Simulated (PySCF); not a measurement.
# C3H5 (SMILES C=[C]C) at 6 levels

Aim: a comparison of 6 runs (UB3LYP/6-31G*, U-wB97X-V/def2-TZVPD, UBHLYP/def2-TZVPD, UPBE0/def2-TZVPD, UMP2/aug-cc-pVDZ, UMP2/aug-cc-pVTZ) of C3H5. The job is set up through a Python script.

The calculation is run with PySCF 2.14.0.

1 further run of the same task is left out (set aside as unsound or not needed).

## 1. The system as given

The species is C3H5 (8 atoms), meant as a doublet with charge 0. As SMILES, `C=[C]C`. The shape comes from a force field and isn't a relaxed structure.

Bond lengths: C1–C2 1.305 Å, C2–C3 1.464 Å, C1–H4 1.085 Å, C1–H5 1.094 Å, C3–H6 1.100 Å, C3–H7 1.093 Å, C3–H8 1.093 Å. Angles: C1–C2–C3 140.5°, C2–C1–H4 122.6°, C2–C1–H5 121.3°, C2–C3–H6 110.8°, C2–C3–H7 111.3°, C2–C3–H8 111.3°, H4–C1–H5 116.1°, H6–C3–H7 107.9°, H6–C3–H8 107.9°, H7–C3–H8 107.5°.

## 2. The energy at UB3LYP/6-31G(d) (spherical functions) (run 1)

The input, calc.py:

```python
from pyscf import gto, dft

system = gto.M(
    atom='''
C      1.430310    -0.166764     0.276341
C      0.185100    -0.523512     0.120062
C     -1.127810     0.053784    -0.172781
H      2.218669    -0.877850     0.500380
H      1.737008     0.879210     0.186653
H     -1.054799     1.142825    -0.307140
H     -1.552610    -0.369627    -1.086152
H     -1.835372    -0.138036     0.637483
''',
    spin=1,
    basis='6-31g*',
    verbose=4,
    max_memory=7440,
)

ks = dft.UKS(system)
ks.xc = 'b3lyp'
ks.conv_tol = 1e-09
ks.grids.level = 4
ks.kernel()
if not ks.converged:
    ks = ks.newton().run(ks.mo_coeff, ks.mo_occ)

etot = ks.e_tot
print('E(%s) = %.9f' % ('B3LYP', etot))
```

Started as:

```bash
OMP_NUM_THREADS=4 python calc.py
```

The log of the run:

```text
PySCF version 2.14.0

[... 57 lines left out ...]
WARN: HOMO -0.189703532148995 >= LUMO -0.189703532148993
[... 46 lines left out ...]
converged SCF energy = -117.225557153653  <S^2> = 0.75939204  2S+1 = 2.0093701
E(B3LYP) = -117.225557154
```

It took 3.6 s on 4 threads of Arm Neoverse V1, shared host; peak memory 0.29 GiB.

## 3. The energy at U-wB97X-V/def2-TZVPD (run 2)

The input, job.py:

```python
from pyscf import gto, dft

mol = gto.M(
    atom='''
C    1.430310  -0.166764   0.276341
C    0.185100  -0.523512   0.120062
C   -1.127810   0.053784  -0.172781
H    2.218669  -0.877850   0.500380
H    1.737008   0.879210   0.186653
H   -1.054799   1.142825  -0.307140
H   -1.552610  -0.369627  -1.086152
H   -1.835372  -0.138036   0.637483
''',
    basis='def2-tzvpd',
    max_memory=7440,
    spin=1,
    charge=0,
    verbose=4,
)

mf = dft.UKS(mol)
mf.xc = 'wb97x-v'
mf.grids.level = 4
mf.conv_tol = 1e-09
mf.kernel()
if not mf.converged:
    mf = mf.newton().run(mf.mo_coeff, mf.mo_occ)

e_final = mf.e_tot
print('Final energy', e_final)
```

Started as:

```bash
OMP_NUM_THREADS=4 python job.py
```

The log of the run:

```text
PySCF version 2.14.0

[... 68 lines left out ...]
WARN: HOMO -0.15123687719575 >= LUMO -0.151236877195757
[... 50 lines left out ...]
converged SCF energy = -117.229033242874  <S^2> = 0.75937872  2S+1 = 2.0093568
Final energy -117.22903324287448
```

Run time: 2.2 min. Hardware: 4 threads of Arm Neoverse V1, shared host; peak memory 1.4 GiB.

Runs 3 to 5 aren't shown in full; the table further down has their settings and results.

## 4. The energy at UMP2/aug-cc-pVTZ (run 6)

The input, job.py:

```python
from pyscf import gto, scf, mp

mol = gto.Mole()
mol.atom = '''
C      1.430310    -0.166764     0.276341
C      0.185100    -0.523512     0.120062
C     -1.127810     0.053784    -0.172781
H      2.218669    -0.877850     0.500380
H      1.737008     0.879210     0.186653
H     -1.054799     1.142825    -0.307140
H     -1.552610    -0.369627    -1.086152
H     -1.835372    -0.138036     0.637483
'''
mol.spin = 1
mol.max_memory = 7440
mol.basis = 'aug-cc-pvtz'
mol.verbose = 4
mol.build()

mf = scf.UHF(mol)
mf.conv_tol = 1e-09
mf.kernel()
if not mf.converged:
    mf = mf.newton().run(mf.mo_coeff, mf.mo_occ)

pt = mp.MP2(mf).run()
e_final = pt.e_tot
print(f'total energy: {e_final:.8f} hartree')
```

Started as:

```bash
OMP_NUM_THREADS=4 python job.py
```

The log of the run:

```text
PySCF version 2.14.0

[... 104 lines left out ...]
converged SCF energy = -116.47739717652  <S^2> = 0.90579066  2S+1 = 2.1501541
[... 1 line left out ...]
******** <class 'pyscf.mp.ump2.UMP2'> ********
nocc = (np.int64(12), np.int64(11)), nmo = (253, 253)
E(UMP2) = -116.998809448786  E_corr = -0.52141227226515
E(SCS-UMP2) = -117.005205169785  E_corr = -0.52780799326416
E_corr(same-spin) = -0.112946230908485
E_corr(oppo-spin) = -0.408466041356665
total energy: -116.99880945 hartree
```

Wall time 55 s (4 threads of Arm Neoverse V1, shared host); peak memory 6.7 GiB.

## 5. All runs side by side

| run | level | integration grid | energy (Eh) | dipole moment (D) of the reference | HOMO energy (eV) | LUMO energy (eV) | wall time |
| --- | --- | --- | --- | --- | --- | --- | --- |
| 1 | UB3LYP/6-31G* (spherical functions) | 4 | -117.225557 | 0.83 | -5.64 | -1.38 | 3.6 s |
| 2 | U-wB97X-V/def2-TZVPD | 4 | -117.229033 | 0.95 | -8.52 | 0.43 | 2.2 min |
| 3 | UBHLYP/def2-TZVPD | 4 | -117.195512 | 0.91 | -7.58 | -0.49 | 20 s |
| 4 | UPBE0/def2-TZVPD | 4 | -117.120777 | 0.94 | -6.26 | -1.45 | 15 s |
| 5 | UMP2/aug-cc-pVDZ | – | -116.844787 | 0.81 | -10.08 | 0.95 | 3.3 s |
| 6 | UMP2/aug-cc-pVTZ | – | -116.998809 | 0.81 | -10.11 | 0.79 | 55 s |

## 6. Summary of results

| quantity | value |
| --- | --- |
| run 6: total energy | -116.99881 Eh |
| run 6: dipole moment (Hartree–Fock density) | 0.81 D |
| run 6: HOMO energy (Hartree–Fock orbitals) (highest over α and β) | -10.11 eV |
| run 6: LUMO energy (Hartree–Fock orbitals) (lowest over α and β) | 0.79 eV |
| run 6: correlation energy | -521.4 mEh |
| run 6: ⟨S²⟩ of the reference determinant | 0.906 |

Over runs 1, 2, 3, 4 the dipole moment (its size) runs from 0.83 D (UB3LYP/6-31G*) to 0.95 D (U-wB97X-V/def2-TZVPD). The two ends differ in method and basis. Totals of different functionals can't be ranked against each other. Spin contamination of the reference: run 6 ⟨S²⟩ = 0.91, run 5 ⟨S²⟩ = 0.90. All runs together took 3.8 min, the longest 2.2 min.
